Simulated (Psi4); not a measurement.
# BCl (SMILES [B]Cl): MN15/6-311+G(d,p) (sweep point 6)

Aim: the vertical electron affinity of BCl at MN15/6-311+G** (sweep point 6), from 2 runs. 

The results are computed with Psi4 1.11.

4 further runs of the same task are left out: 4 set aside as unsound or not needed.

## (1) The structure to begin with

The species is BCl (2 atoms), meant as a singlet with charge 0. SMILES: `[B]Cl`. The coordinates come from a PBE0-D4/def2-TZVP relaxation.

Bond lengths: B1–Cl2 1.718 Å.

## (2) A single-point energy at MN15/6-311+G(d,p) (sweep point 6)

Contents of job.dat:

```
memory 1600 mb

molecule geom {
  0 1
  B      0.00000000     0.00000000    -0.13163832
  Cl     0.00000000     0.00000000     3.11462770
  units au
  symmetry c1
}

set basis 6-311+G**
set reference rks
set puream true
set scf_type pk
set dft_radial_points 99
set dft_spherical_points 590

energy_value, wavefunction = energy('mn15', return_wfn=True)
print_variables()
```

Launch:

```console
$ psi4 job.dat job.out -n 1
```

job.out:

```text
[...]
  Running in c1 symmetry.
[...]
  Nuclear repulsion =   26.183929313346905
[...]
  Multiplicity = 1
[...]
  Nalpha       = 11
  Nbeta        = 11
[...]
    Number of basis functions: 52
[...]
   @RKS iter   1:  -484.87587614000944   -3.49115e-01   3.93240e-03 ADIIS/DIIS
[...]
   @RKS iter   7:  -484.89338149139741   -8.35445e-08   3.69588e-07 DIIS
[...]
    Orbital Energies [Eh]
    ---------------------
    Doubly Occupied:
       1A   -100.450368     2A     -9.254085     3A     -7.272191
       4A     -7.267809     5A     -7.267809     6A     -6.799773
       7A     -0.925156     8A     -0.551331     9A     -0.434663
      10A     -0.434663    11A     -0.300895
[...]
  @RKS Final Energy:  -484.89338149139741
   => Energetics <=
    Nuclear Repulsion Energy =             26.1839293133469049
    One-Electron Energy =                -719.4205723590605430
    Two-Electron Energy =                 226.6579226498062951
    DFT Exchange-Correlation Energy =     -18.3146610954900240
    Empirical Dispersion Energy =           0.0000000000000000
    VV10 Nonlocal Energy =                  0.0000000000000000
    Total Energy =                       -484.8933814913973492
[...]
 Multipole Moments:
 ------------------------------------------------------------------------------------
     Multipole            Electronic (a.u.)      Nuclear  (a.u.)        Total (a.u.)
 ------------------------------------------------------------------------------------
 L = 1.  Multiply by 2.5417464519 to convert [e a0] to [Debye]
 Dipole X            :         -0.0000000            0.0000000           -0.0000000
 Dipole Y            :         -0.0000000            0.0000000           -0.0000000
 Dipole Z            :         -0.3436883            0.8694190            0.5257307
 Magnitude           :                                                    0.5257307
[...]
```

Run time: 7.2 s. Hardware: 1 thread of Intel Xeon at 2.70GHz, shared host; peak memory 0.58 GiB.

## (3) The doublet anion, same level

Contents of bcl.in:

```
memory 1.6 GB

molecule molecule1 {
  -1 2
  B      0.00000000     0.00000000    -0.13163832
  Cl     0.00000000     0.00000000     3.11462770
  units bohr
  symmetry c1
}

set {
  reference            uks
  puream               true
  scf_type             pk
  dft_radial_points    99
  dft_spherical_points 590
  maxiter              100
}

e, wfn = energy('mn15/6-311+G**', return_wfn=True)
print_variables()
```

Launch:

```console
$ psi4 -n 1 bcl.in bcl.out
```

bcl.out:

```text
[...]
  Running in c1 symmetry.
[...]
  Nuclear repulsion =   26.183929313346905
[...]
  Multiplicity = 2
[...]
  Nalpha       = 12
  Nbeta        = 11
[...]
    Number of basis functions: 52
[...]
   @UKS iter   1:  -484.76554297923320   -2.38781e-01   7.29625e-03 ADIIS/DIIS
[...]
   @UKS iter   9:  -484.88248436386698   -1.06306e-07   8.38674e-07 DIIS
[...]
   @S^2 Observed:                7.551998879E-01
[...]
    Orbital Energies [Eh]
    ---------------------
    Alpha Occupied:
       1A   -100.221211     2A     -9.025966     3A     -7.044323
       4A     -7.040732     5A     -7.038059     6A     -6.523657
       7A     -0.699335     8A     -0.327629     9A     -0.219238
      10A     -0.217917    11A     -0.071768    12A      0.063934
    Alpha Virtual:
      13A      0.157866    14A      0.172381    15A      0.198030
      16A      0.198675    17A      0.224799    18A      0.246470
      19A      0.273580    20A      0.276123    21A      0.329923
      22A      0.374097    23A      0.561267    24A      0.575792
      25A      0.594975    26A      0.663138    27A      0.670602
[...]
  @UKS Final Energy:  -484.88248436386698
   => Energetics <=
    Nuclear Repulsion Energy =             26.1839293133469049
    One-Electron Energy =                -724.4867859225822713
    Two-Electron Energy =                 231.8531083436261611
    DFT Exchange-Correlation Energy =     -18.4327360982577666
    Empirical Dispersion Energy =           0.0000000000000000
    VV10 Nonlocal Energy =                  0.0000000000000000
    Total Energy =                       -484.8824843638669790
[...]
 Multipole Moments:
 ------------------------------------------------------------------------------------
     Multipole            Electronic (a.u.)      Nuclear  (a.u.)        Total (a.u.)
 ------------------------------------------------------------------------------------
 L = 1.  Multiply by 2.5417464519 to convert [e a0] to [Debye]
 Dipole X            :         -0.0000000            0.0000000           -0.0000000
 Dipole Y            :         -0.0000000            0.0000000           -0.0000000
 Dipole Z            :          1.9614355            0.8694190            2.8308545
 Magnitude           :                                                    2.8308545
[...]
```

Wall time 9 s (1 thread of Intel Xeon at 2.70GHz, shared host); peak memory 0.59 GiB.

## (4) What came out

At MN15/6-311+G** (sweep point 6):

```
                                         quantity          value
                        singlet BCl: total energy  -484.89338 Eh
                       singlet BCl: dipole moment         1.34 D
                         singlet BCl: HOMO energy       -8.19 eV
                         singlet BCl: LUMO energy       -1.25 eV
                       singlet BCl: HOMO–LUMO gap        6.94 eV
                      doublet anion: total energy  -484.88248 Eh
doublet anion: HOMO energy (highest over α and β)        1.74 eV
 doublet anion: LUMO energy (lowest over α and β)        4.30 eV
                              doublet anion: ⟨S²⟩          0.755
vertical electron affinity (to the doublet anion)      -0.297 eV
```

The anion lies 0.30 eV (28.6 kJ/mol) above the neutral: the electron isn't bound at this level, and such a value depends on the basis. The HOMO (doublet anion) lies at positive energy, 1.74 eV; only total energies tell whether the electron is bound.
